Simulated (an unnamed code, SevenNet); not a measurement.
Elastic constant C12 (GPa) of solids drawn from the class of elemental solids other than molecular ones, at two levels: the machine-learned potential SevenNet-l3i5 (trained on PBE and PBE+U data), and r²SCAN in the unnamed code (plane waves, PAW).

```json
[
 {"solid": "hcp Mg", "SevenNet-l3i5": "29.3", "r²SCAN": "26.0", "shift (%)": "-11.3"},
 {"solid": "fcc Ir", "SevenNet-l3i5": "300", "r²SCAN": "249", "shift (%)": "-17.0"},
 {"solid": "diamond-structure Ge", "SevenNet-l3i5": "44.0", "r²SCAN": "43.8", "shift (%)": "-0.5"},
 {"solid": "diamond-structure Si", "SevenNet-l3i5": "67.8", "r²SCAN": "61.6", "shift (%)": "-9.1"},
 {"solid": "fcc Rh", "SevenNet-l3i5": "229", "r²SCAN": "199", "shift (%)": "-13.1"},
 {"solid": "hcp Y", "SevenNet-l3i5": "27.7", "r²SCAN": "29.1", "shift (%)": "+5.1"},
 {"solid": "hcp Re", "SevenNet-l3i5": "313", "r²SCAN": "292", "shift (%)": "-6.7"},
 {"solid": "hcp Zn", "SevenNet-l3i5": "73.8", "r²SCAN": "45.0", "shift (%)": "-39"},
 {"solid": "diamond", "SevenNet-l3i5": "271", "r²SCAN": "120", "shift (%)": "-56"},
 {"solid": "fcc Pd", "SevenNet-l3i5": "147", "r²SCAN": "170", "shift (%)": "+15.6"}
]
```

The shifts run from -56 % to +15.6 %, with a median of -10.2 %.

Of 10 rows, r²SCAN is the larger in 2 and the smaller in 8.

The unnamed code's runs of these crystals have no spin polarisation. Meta-GGAs and exact exchange favour moments, which can bear on fcc Rh, hcp Y, fcc Pd.

Spin–orbit coupling is left out, also for the solids with elements from indium on (fcc Ir, hcp Re); its size isn't shown.

Each level is taken at its own relaxed cell. The unnamed code's density-functional and Hartree–Fock values are scalar-relativistic unless marked +SOC, with PAW data made under PBE.

The unnamed code is a quantum-chemistry and plane-wave program.
